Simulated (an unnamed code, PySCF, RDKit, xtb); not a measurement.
# Which structure has the formula BH2SF?, part 2 of 2

Given the formula BH2SF and nothing else, which arrangement of the atoms is the most stable in the gas at 298.15 K, and what are its properties?

xtb, the unnamed code and PySCF; isolated molecules. The steps go on from the part before.

### 13 Frequencies after a tight-binding relaxation (GFN2-xTB)

The input, start.xyz:

```xyz
5
c316a
B     -1.493712     0.545400    -0.683196
F     -2.641064     1.064886    -0.277263
S      0.047879     0.947527     0.137887
H     -1.475744    -0.212768    -1.620505
H     -0.488816     1.778884     1.059614
```

Started as:

```bash
xtb start.xyz --gfn 2 --ohess tight
```

Log (excerpt; [...] marks lines left out):

```text
* xtb version 6.7.1
[...]
          :  # basis functions                  20          :
[...]
          :  # electrons                        18          :
[...]
          :  Hamiltonian                  GFN2-xTB          :
[...]
          :  net charge                          0          :
          :  unpaired electrons                  0          :
[...]
   *** convergence criteria satisfied after 11 iterations ***
[...]
   *** GEOMETRY OPTIMIZATION CONVERGED AFTER 6 ITERATIONS ***
[...]
   *** convergence criteria satisfied after 3 iterations ***
[...]
         ::                     SUMMARY                     ::
         :::::::::::::::::::::::::::::::::::::::::::::::::::::
         :: total energy             -10.299653153463 Eh    ::
         :: gradient norm              0.000213056830 Eh/a0 ::
         :: HOMO-LUMO gap              4.523010935006 eV    ::
         ::.................................................::
         :: SCC energy               -10.348440448729 Eh    ::
         :: -> isotropic ES            0.041166179694 Eh    ::
         :: -> anisotropic ES         -0.000303447695 Eh    ::
         :: -> anisotropic XC         -0.001607242714 Eh    ::
         :: -> dispersion             -0.001684488312 Eh    ::
         :: repulsion energy           0.048787295266 Eh    ::
         :: add. restraining           0.000000000000 Eh    ::
         :: total charge              -0.000000000000 e     ::
         :::::::::::::::::::::::::::::::::::::::::::::::::::::
[...]
         9        2.0000           -0.4190003             -11.4016 (HOMO)
        10                         -0.2527827              -6.8786 (LUMO)
[...]
     #   Z          covCN         q      C6AA      α(0)
     1   5 B        2.562     0.408    16.436     6.938
     2   9 F        0.732    -0.264    11.922     4.078
     3  16 S        1.834    -0.257   152.070    20.756
     4   1 H        0.940    -0.074     4.713     3.394
     5   1 H        0.923     0.186     1.174     1.694
[...]
          | TOTAL ENERGY              -10.299653153463 Eh   |
          | TOTAL ENTHALPY            -10.271166522795 Eh   |
          | TOTAL FREE ENERGY         -10.301706719100 Eh   |
          | GRADIENT NORM               0.000213065615 Eh/α |
[...]
```

### 14 Electronic excitations (TD-CAM-B3LYP/def2-SVPD)

An in-house driver calls PySCF's response routines at TD-CAM-B3LYP/def2-SVPD; it has no typed input.

Log:

```text
coarse grid: 5040 points
cycle   1  E = -523.8320357090  dE =  1.741e-01  |g| = 4.405e-01  |ddm| = 2.329e+00
cycle   2  E = -523.8244326598  dE =  7.603e-03  |g| = 5.584e-01  |ddm| = 7.700e-01
cycle   3  E = -523.8737172230  dE = -4.928e-02  |g| = 4.318e-02  |ddm| = 3.692e-01
cycle   4  E = -523.8741573051  dE = -4.401e-04  |g| = 1.712e-02  |ddm| = 8.163e-02
cycle   5  E = -523.8742491806  dE = -9.188e-05  |g| = 3.216e-03  |ddm| = 2.603e-02
cycle   6  E = -523.8742525867  dE = -3.406e-06  |g| = 8.056e-04  |ddm| = 5.901e-03
final grid: 45304 points
cycle   7  E = -523.9250312966  dE = -1.618e-05  |g| = 1.429e-03  |ddm| = 1.903e-02
cycle   8  E = -523.9250314283  dE = -1.317e-07  |g| = 1.389e-03  |ddm| = 2.650e-03
cycle   9  E = -523.9250317924  dE = -3.641e-07  |g| = 2.294e-04  |ddm| = 1.113e-03
cycle  10  E = -523.9250317998  dE = -7.429e-09  |g| = 1.036e-04  |ddm| = 2.684e-04
cycle  11  E = -523.9250318027  dE = -2.813e-09  |g| = 1.096e-05  |ddm| = 1.207e-04
cycle  12  E = -523.9250318027  dE = -6.571e-11  |g| = 5.143e-06  |ddm| = 2.386e-05
converged SCF energy = -523.9250318027

Static polarisability (au): isotropic 36.596, principal 30.584 35.010 44.194

Singlet excitations
state   eV       nm        f      main configurations
  1   6.7782    182.9   0.15364   H->L 0.94
  2   6.7950    182.5   0.00703   H->L+1 0.43, H->L+2 0.24, H-1->L 0.16
  3   6.9711    177.9   0.00595   H-1->L 0.79, H->L+1 0.10
  4   7.7503    160.0   0.08368   H->L+1 0.42, H->L+3 0.31, H->L+2 0.16
  5   8.3367    148.7   0.01364   H->L+3 0.42, H->L+2 0.42
  6   8.5183    145.6   0.01871   H-1->L+1 0.65, H-1->L+2 0.24
  7   8.5652    144.8   0.03475   H-2->L 0.78, H->L+4 0.10
  8   8.7153    142.3   0.00020   H->L+4 0.81, H-2->L 0.10

Triplet excitations (Tamm-Dancoff, eV): 5.4174 6.3049 6.4337
```

The roots found:

| excited state | energy (eV) | strength |
| --- | --- | --- |
| 1 | 6.778 | 0.1536 |
| 2 | 6.795 | 0.0070 |
| 3 | 6.971 | 0.0060 |
| 4 | 7.750 | 0.0837 |
| 5 | 8.337 | 0.0136 |
| 6 | 8.518 | 0.0187 |
| 7 | 8.565 | 0.0348 |
| 8 | 8.715 | 0.0002 |

### 15 NMR shieldings (GIAO PBE0/pcSseg-1)

An in-house driver calls PySCF's response routines at GIAO PBE0/pcSseg-1; it has no typed input.

Log:

```text
coarse grid: 5040 points
cycle   1  E = -523.8095014640  dE =  1.788e-01  |g| = 4.216e-01  |ddm| = 1.872e+00
cycle   2  E = -523.7810973709  dE =  2.840e-02  |g| = 6.344e-01  |ddm| = 6.479e-01
cycle   3  E = -523.8403940477  dE = -5.930e-02  |g| = 4.310e-02  |ddm| = 3.762e-01
cycle   4  E = -523.8408361280  dE = -4.421e-04  |g| = 1.822e-02  |ddm| = 6.326e-02
cycle   5  E = -523.8409121835  dE = -7.606e-05  |g| = 2.902e-03  |ddm| = 1.971e-02
cycle   6  E = -523.8409142249  dE = -2.041e-06  |g| = 1.382e-03  |ddm| = 4.521e-03
final grid: 45304 points
cycle   7  E = -523.8644801462  dE = -2.608e-05  |g| = 3.523e-03  |ddm| = 1.338e-02
cycle   8  E = -523.8644793402  dE =  8.060e-07  |g| = 3.953e-03  |ddm| = 6.645e-03
cycle   9  E = -523.8644826464  dE = -3.306e-06  |g| = 6.070e-04  |ddm| = 3.778e-03
cycle  10  E = -523.8644827023  dE = -5.596e-08  |g| = 1.185e-04  |ddm| = 4.232e-04
cycle  11  E = -523.8644827050  dE = -2.703e-09  |g| = 4.033e-05  |ddm| = 1.336e-04
cycle  12  E = -523.8644827055  dE = -4.604e-10  |g| = 9.625e-06  |ddm| = 4.434e-05
converged SCF energy = -523.8644827055

GIAO shielding tensors (ppm)
atom      isotropic    diamagn.    paramagn.     s11        s22        s33       span
  0 B       51.838     193.911    -142.073     -4.651     69.187     90.980     95.631
  1 F      198.967     465.614    -266.647     35.746    115.681    445.475    409.729
  2 S      549.854    1057.987    -508.134    287.939    605.126    756.495    468.556
  3 H       25.632      28.482      -2.850     23.481     23.824     29.592      6.110
  4 H       28.311      29.195      -0.884     23.289     25.265     36.380     13.091
```

Isotropic shieldings, averaged over atoms that the bond graph makes equivalent (absolute, not shifts):

| atoms | shielding (ppm) |
| --- | --- |
| B1 | 51.8 |
| F2 | 199.0 |
| S3 | 549.9 |
| H4 | 25.63 |
| H5 | 28.31 |

### 16 The cation at the same geometry (PBE0/def2-TZVPD)

The input, input.yaml:

```yaml
crystal:
  periodic: [false, false, false]
  atoms:
    - {symbol: B, position_ang: [-1.493712, 0.545400, -0.683196]}
    - {symbol: F, position_ang: [-2.641064, 1.064886, -0.277263]}
    - {symbol: S, position_ang: [0.047879, 0.947527, 0.137887]}
    - {symbol: H, position_ang: [-1.475744, -0.212768, -1.620505]}
    - {symbol: H, position_ang: [-0.488816, 1.778884, 1.059614]}
basis:
  gaussian:
    orbitals: def2-TZVPD
total_charge: 1
magnetization:
  spin_polarized: true
  initial_magnetization: 1
hamiltonian:
  xc: {name: PBE0}
```

Started as:

```bash
dft run input.yaml --threads 1 --pin off --max-ram 2610MiB --events-out events.jsonl --progress --plain --runs-dir runs
```

Log:

```text
Warning: RAYON_NUM_THREADS=1 ignored (pool sized by the plan → 1); use --threads N
Functional definition: PBE0
  name "PBE0"
  parameter a = 0.25
  parameter kappa = 0.804
  parameter beta = 0.06672455060314922
  exchange = (1 - a)*pbe_x(kappa = kappa, mu = beta*pi^2/3) + a*exact_x
  correlation = pbe_c(beta = beta)
779 factors; their error is unknown
mean field evaluation 1: about -14238.7329 eV, gradient 5.0e1 eV
mean field evaluation 2: about -14185.5170 eV, gradient 1.2e2 eV
mean field evaluation 4: about -14246.6393 eV, gradient 5.0e0 eV
mean field evaluation 8: about -14246.7961 eV, gradient 1.3e-1 eV
mean field evaluation 16: about -14246.7962 eV, gradient 5.7e-5 eV
mean field -14246.79623718 eV, -523.5601048911 hartree, gradient 4.1e-5 eV, S^2 0.755813; 2 other end points of the search recorded, 0 dependent functions left out
reference -14246.79626829 eV, -523.5601060344 hartree; 16, 15 occupied and 125, 126 virtual orbitals, 779 factors
Total energy: -14246.79626829 eV, -523.5601060344 hartree
```

Run time: 13 s. Hardware: 1 thread of Intel Xeon at 2.50GHz (Skylake/Cascade Lake), shared host.

Difference from the parent: 10.89 eV.

### 17 The anion at the same geometry (PBE0/def2-TZVPD)

The input, input.yaml:

```yaml
crystal:
  periodic: [false, false, false]
  atoms:
    - symbol: B
      position_ang: [-1.493712, 0.545400, -0.683196]
    - symbol: F
      position_ang: [-2.641064, 1.064886, -0.277263]
    - symbol: S
      position_ang: [0.047879, 0.947527, 0.137887]
    - symbol: H
      position_ang: [-1.475744, -0.212768, -1.620505]
    - symbol: H
      position_ang: [-0.488816, 1.778884, 1.059614]
basis:
  gaussian:
    orbitals: def2-TZVPD
total_charge: -1
magnetization:
  spin_polarized: true
  initial_magnetization: 1
hamiltonian:
  xc: pbe0
scf:
  lower_state_search: "off"
```

Started as:

```bash
dft run input.yaml --threads 1 --pin off --max-ram 2610MiB --events-out events.jsonl --progress --plain --runs-dir runs
```

Log (excerpt; [...] marks lines left out):

```text
Warning: RAYON_NUM_THREADS=1 ignored (pool sized by the plan → 1); use --threads N
Functional definition: PBE0
  name "PBE0"
[...]
779 factors; their error is unknown
[...]
a density is far from that of the atoms, so the factors are made again for it
966 factors; integrals over basis functions are off by at most 7.4e-4 eV
mean field -14256.94615709 eV, -523.9331075680 hartree, gradient 2.5e-6 eV, S^2 0.750113; 0 other end points of the search recorded, 0 dependent functions left out
reference -14256.94618126 eV, -523.9331084561 hartree; 17, 16 occupied and 124, 125 virtual orbitals, 966 factors
Total energy: -14256.94618126 eV, -523.9331084561 hartree
Checks for a lower state left out: stability, starts, cluster_reference, orbital_swaps, neighbouring_geometries, increment
```

Run time: 16 s. Hardware: 1 thread of Intel Xeon at 2.50GHz (Skylake/Cascade Lake), shared host.

Parent less the species with the added electron: -0.74 eV. The extra electron isn't bound at this geometry, so the number measures the basis, not the molecule.

### 18 The triplet at the same geometry (PBE0/def2-TZVPD)

The input, input.yaml:

```yaml
basis:
  gaussian: {orbitals: def2-TZVPD}
crystal:
  periodic: [false, false, false]
  atoms:
    - {symbol: B, position_ang: [-1.493712, 0.545400, -0.683196]}
    - {symbol: F, position_ang: [-2.641064, 1.064886, -0.277263]}
    - {symbol: S, position_ang: [0.047879, 0.947527, 0.137887]}
    - {symbol: H, position_ang: [-1.475744, -0.212768, -1.620505]}
    - {symbol: H, position_ang: [-0.488816, 1.778884, 1.059614]}
magnetization: {spin_polarized: true, initial_magnetization: 2}
hamiltonian: {xc: pbe0}
```

Started as:

```bash
dft run input.yaml --threads 1 --pin off --max-ram 2610MiB --events-out events.jsonl --progress --plain --runs-dir runs
```

Log:

```text
Warning: RAYON_NUM_THREADS=1 ignored (pool sized by the plan → 1); use --threads N
Functional definition: PBE0
  name "PBE0"
  parameter a = 0.25
  parameter kappa = 0.804
  parameter beta = 0.06672455060314922
  exchange = (1 - a)*pbe_x(kappa = kappa, mu = beta*pi^2/3) + a*exact_x
  correlation = pbe_c(beta = beta)
779 factors; their error is unknown
mean field evaluation 1: about -14249.1739 eV, gradient 2.5e1 eV
mean field evaluation 2: about -14228.0245 eV, gradient 6.5e1 eV
mean field evaluation 4: about -14252.1331 eV, gradient 3.9e0 eV
mean field evaluation 8: about -14252.2353 eV, gradient 1.1e-1 eV
mean field evaluation 16: about -14252.2708 eV, gradient 2.0e-4 eV
mean field evaluation 32: about -14252.2410 eV, gradient 7.8e-1 eV
mean field -14252.27078433 eV, -523.7612907880 hartree, gradient 2.2e-5 eV, S^2 2.010925; 4 other end points of the search recorded, 0 dependent functions left out
reference -14252.27082453 eV, -523.7612922652 hartree; 17, 15 occupied and 124, 126 virtual orbitals, 779 factors
Total energy: -14252.27082453 eV, -523.7612922652 hartree
```

Run time: 22 s. Hardware: 1 thread of Intel Xeon at 2.50GHz (Skylake/Cascade Lake), shared host.

It lies 5.41 eV above the singlet.

### 19 Stability of the closed-shell solution (PBE0/def2-SVP)

Edit start.xyz of step 13 so:

```diff
@@ -1,3 +1,3 @@
 5
-c316a
+BFH2S
 B     -1.493712     0.545400    -0.683196
```

The input, job.py:

```python
from pyscf import gto, dft

mol = gto.Mole()
mol.atom = 'start.xyz'
mol.max_memory = 1860
mol.verbose = 3
mol.basis = 'def2-svp'
mol.charge = 0
mol.build()

mf = dft.RKS(mol, xc='pbe0')
mf = mf.density_fit(auxbasis='def2-universal-jkfit')
mf.max_cycle = 100
mf.grids.level = 3
mf.kernel()
if not mf.converged:
    mf = mf.newton().run(mf.mo_coeff, mf.mo_occ)

e_final = mf.e_tot
print('Final energy', e_final)
mo_i, mo_e, stable_i, stable_e = mf.stability(internal=True, external=True, return_status=True)
print('stable: internal', stable_i, 'external', stable_e)
```

Started as:

```bash
OMP_NUM_THREADS=1 python job.py
```

Log:

```text
converged SCF energy = -523.672380403705
Final energy -523.6723804037048
<class 'pyscf.df.df_jk.DFRKS'> wavefunction is stable in the internal stability analysis
<class 'pyscf.df.df_jk.DFRKS'> wavefunction is stable in the real -> complex stability analysis
<class 'pyscf.df.df_jk.DFRKS'> wavefunction is stable in the RHF/RKS -> UHF/UKS stability analysis
stable: internal True external True
```

### 20 What came out

The summary covers parts 1 to 2.

```
                                                       quantity                                                                   value
                                         lowest structure found                                                        FBS, singlet, Cs
                                                  next finalist                                  FBS, singlet, 0.2 kcal/mol higher in G
                      share at equilibrium, among the finalists                                                                  57.7 %
                                                         funnel  13 starts, 8 minima at GFN2-xTB, 7 screening runs, 3 relaxed, 3 ranked
harmonic wavenumbers, lowest and highest (PBE0-D3(BJ)/def2-SVP)                                                       354 and 2712 cm⁻¹
                            rotational constants, same geometry                                              1.714, 0.1809, 0.1636 cm⁻¹
                                dipole moment (PBE0/def2-TZVPD)                                                                  0.51 D
                                  HOMO energy (PBE0/def2-TZVPD)                                                                -8.39 eV
                                  LUMO energy (PBE0/def2-TZVPD)                                                                -0.79 eV
                                HOMO–LUMO gap (PBE0/def2-TZVPD)                                                                 7.60 eV
                     lowest excitation (TD-CAM-B3LYP/def2-SVPD)                                                     6.78 eV (f = 0.154)
            lowest triplet excitation, same level, Tamm-Dancoff                                                                 5.42 eV
                                     vertical ionisation energy                                                                10.89 eV
                                     vertical electron affinity                      -0.74 eV (unbound: the value depends on the basis)
                                  vertical triplet less singlet                                                                +5.41 eV
```

The lowest structure found is `FBS`. The next finalist is drawn with the same bonds. At 0.2 kcal/mol the two aren't resolved. GFN2-xTB, HF/STO-3G, r2SCAN-D4/def2-SVP, PBE0-D3(BJ)/def2-SVP, HF/def2-TZVPP and MP2/def2-TZVPP already put its bonding pattern lowest among the structures in one piece. The search is not exhaustive (a finite list of starts, one conformer a finalist), so a lower isomer can't be ruled out. The lowest isomer need not be the one that is made and kept in a bottle, which depends on barriers.
